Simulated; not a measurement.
`C1CCSC1` → `C=C(C)CS`  (isomerisation)

Isolated molecules relaxed with PBE0-D4/def2-TZVP; ΔE leaves out vibrations. CCSD(T)/CBS is the MP2 limit (def2-TZVPP, def2-QZVPP) plus CCSD(T) − MP2 in def2-TZVPP, frozen cores. Each species was taken in one conformer, which may not be the lowest.

`C1CCSC1`:

Cartesian coordinates in Å:
```
C -0.044 -0.961 0.393
C 1.003 0.131 0.239
C 0.241 1.443 0.146
S -1.257 1.088 -0.828
C -1.076 -0.720 -0.697
H 0.388 -1.963 0.315
H -0.519 -0.879 1.375
H 1.570 -0.031 -0.683
H 1.714 0.143 1.069
H -0.049 1.803 1.136
H 0.814 2.226 -0.351
H -2.046 -1.160 -0.460
H -0.740 -1.120 -1.656
```

`C=C(C)CS`:

Cartesian coordinates in Å:
```
C 0.991 -0.556 -1.156
C 0.352 -0.113 -0.077
C 0.805 1.078 0.703
C -0.874 -0.814 0.414
S -2.391 0.184 0.273
H 1.881 -0.062 -1.529
H 0.645 -1.429 -1.700
H 1.066 0.790 1.727
H 1.676 1.547 0.246
H 0.003 1.817 0.776
H -1.019 -1.764 -0.102
H -0.800 -1.023 1.485
H -2.333 0.345 -1.059
```

| species | CCSD(T)/CBS(def2) energy (Eh) |
| --- | --- |
| `C1CCSC1` | -554.80871 |
| `C=C(C)CS` | -554.78383 |

(1) Work out ΔE.

Largest T1 diagnostic among the species: 0.010.

## Answers

(1) ΔE = (-554.78383) − (-554.80871) = 0.02488 Eh = +0.68 eV.

From PBE to PBE0 (25 % exact exchange), in def2-TZVPP and without D4, ΔE moves by +0.11 eV. In def2-TZVPP, CCSD(T) changes the Hartree–Fock value by +0.14 eV (the triples alone add −0.00 eV) and MP2 changes it by +0.23 eV.

Wall times of runs on species here (13 atoms): PBE0-D4/def2-TZVPP single point (2 runs), 2.8 to 3.5 s each; PBE0-D4/def2-TZVP relaxation (2 runs), 22 to 23 s each; MP2/def2-QZVPP single point (2 runs), 24 to 34 s each; CCSD(T)/def2-TZVPP single point (2 runs), 3 to 3.8 min each; PBE0-D4/def2-TZVP vibrational analysis, 3.5 min. They ran on 4 threads of Arm Neoverse V2. The hosts were shared with other jobs. The program was a development build.
